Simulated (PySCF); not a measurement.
**Charge-transfer reorganisation: `Clc1cscn1`, C₃H₂ClNS**

Geometry:
```json
{"atom": "Cl1", "x (Å)": "-1.975", "y (Å)": "0.190", "z (Å)": "2.082"}
{"atom": "C2", "x (Å)": "-0.676", "y (Å)": "0.068", "z (Å)": "0.964"}
{"atom": "C3", "x (Å)": "-0.839", "y (Å)": "-0.044", "z (Å)": "-0.380"}
{"atom": "S4", "x (Å)": "0.707", "y (Å)": "-0.141", "z (Å)": "-1.118"}
{"atom": "C5", "x (Å)": "1.427", "y (Å)": "-0.023", "z (Å)": "0.441"}
{"atom": "N6", "x (Å)": "0.599", "y (Å)": "0.080", "z (Å)": "1.421"}
{"atom": "H7", "x (Å)": "-1.760", "y (Å)": "-0.072", "z (Å)": "-0.941"}
{"atom": "H8", "x (Å)": "2.505", "y (Å)": "-0.039", "z (Å)": "0.561"}
```

Computed, not measured: PySCF, UKS BHandHLYP/def2-SVP four-point reorganisation energy, gas phase. Geometry: BHandHLYP/def2-SVP.

What is the inner reorganisation energy for hole transfer, with the ionisation energy?

λ = 0.259 (surface of the oxidised species) + 0.263 (surface of the starting species) = 0.522 eV. The ionisation energy is 9.24 eV vertical and 8.98 eV adiabatic without zero-point energy; at the relaxed geometry of the oxidised species the two energies differ by 8.72 eV. Largest bond changes: C2–C3 1.359 → 1.436 Å, Cl1–C2 1.718 → 1.653 Å, S4–C5 1.721 → 1.776 Å, C3–S4 1.716 → 1.666 Å, N6–C2 1.355 → 1.337 Å. ⟨S²⟩ of the relaxed oxidised species 0.770.

The PySCF run behind this (8 atoms in its input) needed 7.6 s of wall time on one thread of Arm Neoverse V1, with a peak memory of 0.51 GiB. The host was shared, so the time is rough.
